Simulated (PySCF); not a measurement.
# [CH3]+ (SMILES [CH3+]) at CISD/6-31G

Aim: the vertical ionisation energy of [CH3]+ at CISD/6-31G, from 2 runs. The job is set up through a Python script.

The calculation is run with PySCF 2.14.0.

10 further runs of the same task are left out: 10 set aside as unsound or not needed.

## (1) Starting point

[CH3]+: 4 atoms, total charge +1, spin state singlet. SMILES: `[CH3+]`. The coordinates come from a GFN2-xTB relaxation.

Bond lengths: C1–H2 1.103 Å, C1–H3 1.103 Å, C1–H4 1.103 Å. Angles: H2–C1–H3 119.9°, H2–C1–H4 120.1°, H3–C1–H4 120.0°.

## (2) A single-point energy at CISD/6-31G

The input, input.py:

```python
# [CH3+]
from pyscf import gto, scf, ci

molecule = gto.Mole()
molecule.atom = 'C 0.000420 -0.000440 -0.000010; H 0.271950 0.604130 0.882170; H -1.001660 0.102540 -0.449280; H 0.729290 -0.706230 -0.432890'
molecule.charge = 1
molecule.basis = '6-31g'
molecule.max_memory = 1860
molecule.verbose = 3
molecule.spin = 0
molecule.build()

mf = scf.RHF(molecule)
mf.conv_tol = 1e-10
mf.kernel()
if not mf.converged:
    mf = mf.newton().run(mf.mo_coeff, mf.mo_occ)

cisd = ci.CISD(mf, frozen=1)
cisd.kernel()
etot = cisd.e_tot
print('E(%s) = %.9f' % ('CISD', etot))
```

Command:

```
$ OMP_NUM_THREADS=1 python input.py
```

Log:

```text
converged SCF energy = -39.2148584385458
E(RCISD) = -39.29679222537062  E_corr = -0.08193378682483132
E(CISD) = -39.296792225
```

It took 0.72 s on 1 thread of Arm Neoverse V1, shared host; peak memory 0.1 GiB.

## (3) Doublet [CH3]2+

The input, job.py:

```python
from pyscf import gto, scf, ci

molecule = gto.M(
    atom=[
    ('C', (0.000420, -0.000440, -0.000010)),
    ('H', (0.271950, 0.604130, 0.882170)),
    ('H', (-1.001660, 0.102540, -0.449280)),
    ('H', (0.729290, -0.706230, -0.432890)),
],
    max_memory=1860,
    verbose=4,
    charge=2,
    basis='6-31g',
    spin=1,
)

calc0 = scf.UHF(molecule)
calc0.conv_tol = 1e-10
calc0.kernel()
if not calc0.converged:
    calc0 = calc0.newton().run(calc0.mo_coeff, calc0.mo_occ)

cisd = ci.CISD(calc0, frozen=1)
cisd.kernel()
e_final = cisd.e_tot
print('Final energy', e_final)
```

Command:

```
$ OMP_NUM_THREADS=1 python job.py
```

Log:

```text
PySCF version 2.14.0

[INPUT] num. atoms = 4
[INPUT] num. electrons = 7
[INPUT] charge = 2
[INPUT] spin (= nelec alpha-beta = 2S) = 1
[INPUT] symmetry False subgroup None
[INPUT] Mole.unit = angstrom
[INPUT] Symbol           X                Y                Z      unit          X                Y                Z       unit  Magmom
[INPUT]  1 C      0.000420000000  -0.000440000000  -0.000010000000 AA    0.000793684972  -0.000831479495  -0.000018897261 Bohr   0.0
[INPUT]  2 H      0.271950000000   0.604130000000   0.882170000000 AA    0.513911019575   1.141640243633   1.667059695308 Bohr   0.0
[INPUT]  3 H     -1.001660000000   0.102540000000  -0.449280000000 AA   -1.892863069932   0.193772516813  -0.849016153245 Bohr   0.0
[INPUT]  4 H      0.729290000000  -0.706230000000  -0.432890000000 AA    1.378158365384  -1.334581280952  -0.818043542063 Bohr   0.0

nuclear repulsion = 9.46533977314568
number of shells = 11
number of NR pGTOs = 34
number of NR cGTOs = 15
basis = 6-31g
ecp = {}

******** <class 'pyscf.scf.uhf.UHF'> ********
method = UHF
initial guess = minao
damping factor = 0
level_shift factor = 0
DIIS = <class 'pyscf.scf.diis.CDIIS'>
diis_start_cycle = 1
diis_space = 8
diis_damp = 0
SCF conv_tol = 1e-10
SCF conv_tol_grad = None
SCF max_cycles = 50
direct_scf = True
direct_scf_tol = 1e-13
number electrons alpha = 4  beta = 3
Set gradient conv threshold to 1e-05
init E= -39.2589790394878
[... the frontier-level lines of each cycle are left out ...]


[... 73 lines left out ...]
cycle= 20 E= -38.3117518419607  delta_E= -3.27e-07  |g|= 0.000191  |ddm|= 0.00689
cycle= 21 E= -38.3117519215041  delta_E= -7.95e-08  |g|= 2.28e-05  |ddm|= 0.00416
cycle= 22 E= -38.3117519248568  delta_E= -3.35e-09  |g|= 5.13e-06  |ddm|= 0.000886
cycle= 23 E= -38.3117519253353  delta_E= -4.79e-10  |g|= 1.16e-06  |ddm|= 0.000348
cycle= 24 E= -38.3117519253642  delta_E= -2.88e-11  |g|= 3.92e-06  |ddm|= 0.000104
Extra cycle  E= -38.3117519253773  delta_E= -1.31e-11  |g|= 1.41e-06  |ddm|= 4.46e-06
converged SCF energy = -38.3117519253773  <S^2> = 0.7591588  2S+1 = 2.0091379

******** <class 'pyscf.ci.ucisd.UCISD'> ********
CISD nocc = (np.int64(3), np.int64(2)), nmo = (14, 14)
frozen orbitals 1
max_cycle = 50
direct = 0
conv_tol = 1e-09
max_cycle = 50
max_space = 12
lindep = 0
nroots = 1
Init t2, MP2 energy = -0.0467642317042453
UCISD converged
E(UCISD) = -38.37357546184694  E_corr = -0.061823536469679
Final energy -38.37357546184694
```

Run time: 0.93 s. Hardware: 1 thread of Arm Neoverse V1, shared host; peak memory 0.1 GiB.

## (4) Outcome

Level: CISD/6-31G, 1 core orbital frozen.

| quantity | value |
| --- | --- |
| singlet [CH3]+: total energy | -39.29679 Eh |
| singlet [CH3]+: HOMO energy (Hartree–Fock orbitals) | -25.69 eV |
| singlet [CH3]+: LUMO energy (Hartree–Fock orbitals) | -7.65 eV |
| singlet [CH3]+: HOMO–LUMO gap (Hartree–Fock orbitals) | 18.04 eV |
| singlet [CH3]+: correlation energy (1 core orbital frozen) | -81.9 mEh |
| doublet [CH3]2+: total energy | -38.37358 Eh |
| doublet [CH3]2+: HOMO energy (Hartree–Fock orbitals) (highest over α and β) | -36.35 eV |
| doublet [CH3]2+: LUMO energy (Hartree–Fock orbitals) (lowest over α and β) | -23.57 eV |
| doublet [CH3]2+: correlation energy (1 core orbital frozen) | -61.8 mEh |
| doublet [CH3]2+: ⟨S²⟩ of the reference determinant | 0.759 |
| vertical ionisation energy (to the doublet dication) | 25.122 eV |

What this shows: Removing an electron at fixed nuclei costs 25.12 eV (2424 kJ/mol).
